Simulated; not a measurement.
Results of r²SCAN (plane waves, PAW) for rock-salt LiBr.

A relaxed, unreconstructed slab of the (110) face has 16 atoms, two equal faces of 21.231 Å² each and an energy of -24010.9094 eV. A bulk cell of 4 atoms with the same orientation and in-plane k mesh has -6002.9275 eV. Energies are extrapolated to zero smearing.

Numerical settings: plane-wave cutoff 500 eV, 6×8×1 k mesh (along the axes of the cell as run), gaussian smearing 0.02 eV, scalar-relativistic PAW data made under PBE.

Worked out: γ = (E_slab − N E_bulk per atom)/2A = [-24010.9094 − 16 × (-6002.9275/4)]/(2 × 21.231) = 0.0189 eV/Å². With 16.022 J/m² per eV/Å² this is 0.30 J/m², or 0.40 eV per surface cell and face.
